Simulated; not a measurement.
Program: an electronic-structure code.

Input file:

```yaml
crystal:
  periodic: [false, false, false]
  atoms:
    - { symbol: B, position_ang: [-0.711471, -0.262047, -0.399903] }
    - { symbol: C, position_ang: [0.622972, -0.54958, 0.389133] }
    - { symbol: H, position_ang: [-1.767266, -0.312644, 0.190427] }
    - { symbol: H, position_ang: [-0.71936, -0.380102, -1.604903] }
    - { symbol: H, position_ang: [0.263736, 1.813095, 0.050623] }
    - { symbol: F, position_ang: [-0.554129, 1.785683, -0.385971] }
    - { symbol: H, position_ang: [1.550644, -0.244196, -0.123705] }
    - { symbol: H, position_ang: [0.639913, -0.196046, 1.433569] }
    - { symbol: H, position_ang: [0.674763, -1.654064, 0.450731] }
magnetization:
  spin_polarized: true
  initial_magnetization: 1
basis:
  gaussian: { orbitals: def2-SVP }
hamiltonian:
  xc: pbe0
  dispersion: d4
neb:
  order_check: false
  images: 5
  f_tol: 0.2
  max_iterations: 8
  final_atoms:
    - { symbol: B, position_ang: [-1.56443912, 0.26697855, -0.91406249] }
    - { symbol: C, position_ang: [1.24864667, -0.25090077, 0.73162761] }
    - { symbol: H, position_ang: [-2.17688033, -0.24396557, -0.00546872] }
    - { symbol: H, position_ang: [-1.12278205, -0.33558436, -1.86463303] }
    - { symbol: H, position_ang: [0.86285422, 0.74110434, 0.46114753] }
    - { symbol: F, position_ang: [-1.38580592, 1.57264525, -0.87716498] }
    - { symbol: H, position_ang: [2.25020518, -0.38022964, 0.30095582] }
    - { symbol: H, position_ang: [1.30273622, -0.33380872, 1.82500996] }
    - { symbol: H, position_ang: [0.58526714, -1.03614008, 0.3425893] }
  initial_path:
    images:
      - { positions_ang: [[-0.711471, -0.262047, -0.399903], [0.622972, -0.54958, 0.389133], [-1.767266, -0.312644, 0.190427], [-0.71936, -0.380102, -1.604903], [0.263736, 1.813095, 0.050623], [-0.554129, 1.785683, -0.385971], [1.550644, -0.244196, -0.123705], [0.639913, -0.196046, 1.433569], [0.674763, -1.654064, 0.450731]] }
      - { positions_ang: [[-0.7500444, -0.16818952, -0.42524724], [0.65999948, -0.49119095, 0.40738085], [-1.7724154, -0.27020159, 0.181712], [-0.73395638, -0.34596121, -1.60463539], [0.22553031, 1.48494457, 0.04750452], [-0.55969345, 1.75036643, -0.39650795], [1.5937154, -0.20470824, -0.09319661], [0.67879613, -0.16791036, 1.45528984], [0.65787031, -1.58705013, 0.427701]] }
      - { positions_ang: [[-0.7886178, -0.07433204, -0.45059148], [0.69702696, -0.4328019, 0.4256287], [-1.7775648, -0.22775919, 0.17299699], [-0.74855276, -0.31182042, -1.60436779], [0.18732462, 1.15679413, 0.04438603], [-0.5652579, 1.71504986, -0.4070449], [1.6367868, -0.16522048, -0.06268823], [0.71767925, -0.13977471, 1.47701068], [0.64097762, -1.52003625, 0.40467099]] }
      - { positions_ang: [[-0.8271912, 0.01952544, -0.47593572], [0.73405444, -0.37441286, 0.44387655], [-1.7827142, -0.18531678, 0.16428199], [-0.76314913, -0.27767963, -1.60410018], [0.14911894, 0.8286437, 0.04126755], [-0.57082235, 1.67973329, -0.41758185], [1.67985819, -0.12573272, -0.03217984], [0.75656238, -0.11163907, 1.49873152], [0.62408493, -1.45302238, 0.38164099]] }
      - { positions_ang: [[-1.07294051, 0.10200981, -0.62197797], [0.90558518, -0.33324216, 0.53979357], [-1.91410291, -0.20486638, 0.10769842], [-0.88302677, -0.29698121, -1.69094446], [0.3870307, 0.79946391, 0.18122755], [-0.84248354, 1.64403728, -0.57077623], [1.86997386, -0.21056503, 0.07886538], [0.93862033, -0.18569562, 1.607491], [0.61114567, -1.31406161, 0.36862376]] }
      - { positions_ang: [[-1.31868982, 0.18449418, -0.76802023], [1.07711592, -0.29207147, 0.63571059], [-2.04549162, -0.22441598, 0.05111485], [-1.00290441, -0.31628278, -1.77778874], [0.62494246, 0.77028413, 0.32118754], [-1.11414473, 1.60834126, -0.72397061], [2.06008952, -0.29539733, 0.1899106], [1.12067827, -0.25975217, 1.71625048], [0.5982064, -1.17510085, 0.35560653]] }
      - { positions_ang: [[-1.56443912, 0.26697855, -0.91406249], [1.24864667, -0.25090077, 0.73162761], [-2.17688033, -0.24396557, -0.00546872], [-1.12278205, -0.33558436, -1.86463303], [0.86285422, 0.74110434, 0.46114753], [-1.38580592, 1.57264525, -0.87716498], [2.25020518, -0.38022964, 0.30095582], [1.30273622, -0.33380872, 1.82500996], [0.58526714, -1.03614008, 0.3425893]] }
```

Run as:

```bash
$ dft run input.yaml --threads 2 --pin off --max-ram 3072MiB --backend cpu --events-out ev --progress --plain --runs-dir out
```

Problem. Does this input run?

Solution. The program refused the input.

```
Error: a molecule whose nuclei and cores have a total charge of 26 cannot have a net charge of 0 together with 1 unpaired electrons
```

The PBE0-D4/def2-SVP path search behind this (9 atoms in its input) lasted 0.03 s of wall time on 2 threads of Arm Neoverse V2. The host was shared with other jobs. The program was a development build.
